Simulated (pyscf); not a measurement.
Structures and frequencies: ωB97X-D3(BJ)/def2-SVP in PySCF.

**Question.** `[NH]=[SiH2]` + `[NH3]` + `[H]` [doublet] -> `[NH][SiH2][NH2]` [doublet] + `[H][H]`
Surface: doublet. Broken: H–N. Formed: N–Si, H–H. Give ΔE‡ and ΔE from ωB97M-D3(BJ)/def2-TZVP, relative to the separated reactants.

**Answer.** ΔE‡ = -12.4 kcal/mol, ΔE = -59.4 kcal/mol. Zero-point energy shifts the barrier by +1.8 kcal/mol. It is a hydrogen abstraction: the H atom takes a hydrogen from the ammonia bound to silicon, with an imaginary mode of 2351i cm⁻¹. On the reactant side the descent ends in an adduct with a N–Si contact, 22.7 kcal/mol under the separated species and 9.2 kcal/mol under the saddle at ωB97X-D3(BJ)/def2-TZVP. At ωB97M-D3(BJ) the saddle lies under the separated reactants, which points to a path from their complex (located at ωB97X-D3(BJ) alone). What is counted as formed (N–Si) is already present as a longer contact in the reactant adduct; forming that adduct is a step of its own. HN=SiH₂ lies 18.2 kcal/mol over its isomer H₂N–SiH: [singlet] (electronic energy, ωB97M-D3(BJ)/def2-TZVP). •HN–SiH₂–NH₂ lies 18.4 kcal/mol over its isomer H₂N–SiH•–NH₂ (electronic energy, ωB97M-D3(BJ)/def2-TZVP). One saddle was located; it need not be the lowest between these sides.
